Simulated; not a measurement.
in.yaml

```yaml
crystal:
  periodic: [false, false, false]
  atoms:
    - {symbol: Br, position_ang: [0.000000, 0.000000, 0.000000]}
    - {symbol: Na, position_ang: [0.000000, 0.000000, 8.528000]}
basis:
  gaussian: {orbitals: cc-pVTZ-DK}
magnetization: {spin_polarized: true, initial_magnetization: 0}
hamiltonian: {xc: {name: B3LYP}}
correlation: {method: ccsd, electrons: outside_noble_gas}
accuracy: high
scf: {lower_state_search: full}
```

```sh
$ dft run in.yaml --threads 1 --pin off --events-out ev --progress --plain --max-ram 2393MiB
```

Problem. Roughly how long does this take on 1 thread of INTEL XEON PLATINUM 8581C, shared host, and how much host memory?

Solution. 90 s wall and 0.35 GiB.

```
801 factors; integrals over basis functions are off by at most 5.6e-9 eV
mean field evaluation 1: about -75340.6389 eV, gradient 1.3e1 eV
mean field evaluation 2: about -75340.6400 eV, gradient 1.3e1 eV
mean field evaluation 4: about -75341.8785 eV, gradient 4.7e0 eV
mean field evaluation 8: about -75341.8787 eV, gradient 4.7e0 eV
mean field evaluation 16: about -75342.9274 eV, gradient 7.7e-7 eV
mean field evaluation 32: about -75343.1942 eV, gradient 5.6e-4 eV
mean field evaluation 64: about -75342.9274 eV, gradient 1.2e-3 eV
mean field evaluation 96: about -75343.1139 eV, gradient 2.0e0 eV
mean field evaluation 128: about -75343.1843 eV, gradient 7.4e-1 eV
mean field evaluation 160: about -75343.1785 eV, gradient 7.4e-1 eV
...
mean field -75343.19415958 eV, -2768.8113159133 hartree, gradient 9.3e-8 eV, S^2 0.561316; 17 other end points of the search recorded, 0 dependent functions left out
19 core orbitals not correlated: weight in the atoms' cores, before any rotation towards them, 1.000 or more for the frozen orbitals, at most 0.000 for the correlated occupied ones
reference -75279.16113350 eV, -2766.4581456080 hartree; 4, 4 occupied and 54, 54 virtual orbitals, 801 factors
second order -4.41640502 eV of doubles, -0.32879472 eV of singles
...
cycle 258  -5.05191127 eV  change  -3.3e-10 eV  update  2.2e-10
cycle 259  -5.05191127 eV  change  -3.6e-10 eV  update  2.1e-10
cycle 260  -5.05191127 eV  change  -3.7e-10 eV  update  1.9e-10
cycle 261  -5.05191127 eV  change  -3.6e-10 eV  update  1.7e-10
cycle 262  -5.05191127 eV  change  -2.6e-10 eV  update  1.6e-10
cycle 263  -5.05191127 eV  change  -4.2e-10 eV  update  1.5e-10
cycle 264  -5.05191127 eV  change  -4.7e-10 eV  update  1.3e-10
cycle 265  -5.05191127 eV  change  -2.3e-10 eV  update  1.1e-10
cycle 266  -5.05191127 eV  change  -1.4e-10 eV  update  1.1e-10
cycle 267  -5.05191127 eV  change  -1.9e-10 eV  update  1.0e-10
WARN: these amplitudes may be one of several solutions (largest doubles amplitude 0.06, level shift 9.06 eV)
Total energy: -75284.21304477 eV, -2766.6437999230 hartree
Relativity: scalar
```

The T1 diagnostic is 0.223, too large for the energy to be relied on.

Hardware used: one thread of Intel Xeon Platinum 8581C. The machine was shared, and the program was a development build.
